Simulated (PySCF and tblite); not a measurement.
Results of a calculation; reference values are marked as such.
C3H4O2, numbered as in [CH2:1]=[CH:2][O:3][CH:4]=[O:5]: conformational analysis

Conformers came from 90 starts (ETKDG and KDG, MMFF94s, GFN2-xTB); geometries are PBE0-D3(BJ)/def2-SVP. Free energies are CAM-B3LYP-D3(BJ)/def2-TZVP single points with GFN2-xTB rigid-rotor and vibrational terms (modes under about 100 cm⁻¹ blended into free rotors). Symmetry numbers and mirror images are counted. Conformers within 3 kcal/mol (GFN2-xTB free energy) were kept, 8 at most. GIAO shieldings: PBE0/pcSseg-2. Couplings: B3LYP/pcJ-1. Couplings are for ¹³C, ¹H, ¹⁷O. Shifts are against TMS (¹H), TMS (¹³C) at the same level; of two unlike H on one atom, a is the less shielded. (PySCF 2.14, tblite 0.8.)

Torsions listed: C1–C2–O3–C4, C2–O3–C4–O5.

```json
{"conformer": "1", "shape": "179°, 0°", "symmetry": "Cs", "E(GFN2) kcal/mol": "0.00", "E(DFT) kcal/mol": "0.00", "G(298.15 K) kcal/mol": "0.00", "weight %": "99.0", "dipole D": "1.63"}
{"conformer": "2", "shape": "2°, 0°", "symmetry": "Cs", "E(GFN2) kcal/mol": "1.01", "E(DFT) kcal/mol": "2.71", "G(298.15 K) kcal/mol": "2.71", "weight %": "1.0", "dipole D": "1.77"}
```

Weights (%) against temperature:

```
 T (K)      1    2  S(mix) cal/mol/K
   150  100.0  0.0              0.00
   200   99.9  0.1              0.02
   250   99.6  0.4              0.06
298.15   99.0  1.0              0.11
   400   96.9  3.1              0.27
```

Averaged shifts at 298.15 K. ¹H: 8.04 (H2, 1H), 7.93 (H4, 1H), 5.19 (H1a, 1H), 4.82 (H1b, 1H) ppm. ¹³C: 163.5 (C4), 150.5 (C2), 105.2 (C1) ppm.

Averaged couplings (Hz): ¹J(C1,C2) 96.3, ²J(C1,O3) -11.4, ⁴J(C1,O5) -0.8, ¹J(C1,H1b) 175.4, ¹J(C1,H1a) 170.1, ²J(C1,H2) 9.8, ¹J(C2,O3) 23.3, ³J(C2,O5) -2.6, ²J(H1b,C2) 9.0, ²J(H1a,C2) -7.7, ¹J(C2,H2) 198.8, ³J(C2,H4) 5.3, ¹J(O3,C4) 39.7, ²J(O3,O5) -7.5, ³J(H1b,O3) -11.9, ³J(H1a,O3) -3.5, ²J(H2,O3) -1.9, ²J(O3,H4) -45.8, ¹J(C4,O5) 27.3, ⁴J(H1b,C4) 0.6, ³J(H2,C4) 4.3, ¹J(C4,H4) 241.7, ²J(H4,O5) -9.4, ²J(H1b,H1a) -0.7, ³J(H1b,H2) 7.6, ⁵J(H1b,H4) 1.8, ³J(H1a,H2) 15.8, ⁵J(H1a,H4) 0.9, ⁴J(H2,H4) -1.1.

Coordinates of conformer 1 (Å):

```xyz
9

C    -1.731   -0.176   -0.677
C    -0.559    0.094   -0.112
O     0.551   -0.647   -0.431
C     1.724   -0.325    0.142
O     1.902    0.564    0.918
H    -2.606    0.419   -0.413
H    -1.838   -0.984   -1.404
H    -0.380    0.887    0.619
H     2.500   -1.024   -0.227
```

Shifts are unscaled: against experiment ¹³C can be off by 15 ppm or more and ¹H by 0.8 ppm.

Search and properties took 87 s on 1 thread of Arm Neoverse V2, shared host (rough), launched as `OMP_NUM_THREADS=1 python ens_run.py task.json out`.
